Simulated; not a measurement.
We consider rock-salt RbI, described by PBE-D3(BJ) (PAW).

Run with plane-wave cutoff 520 eV, 8×8×8 k mesh, Fermi–Dirac smearing 0.01 eV, scalar-relativistic PAW data made under PBE.

On both sides of the equilibrium volume: at 48.081 Å³/atom the pressure is 0.24 GPa and the direct gap at Γ 3.962 eV; at 50.043 Å³/atom they are -0.21 GPa and 3.875 eV. The fitted bulk modulus is 11.3 GPa.

### Question
Work out the volume deformation potential of this gap and its pressure coefficient, in two ways.

### Answer
a_V = dE_g/d ln V = (3.875 − 3.962)/ln(50.043/48.081) = -2.18 eV. Since dP = −B d ln V, dE_g/dP = −a_V/B = 193 meV/GPa. Straight from the pressures: (3.962 − 3.875)/(0.24 − (-0.21)) = 193 meV/GPa. At this level and over this range the gap at Γ widens under pressure.

Spin–orbit coupling is not included; with these elements it can move the gap by several tenths of an eV or more.
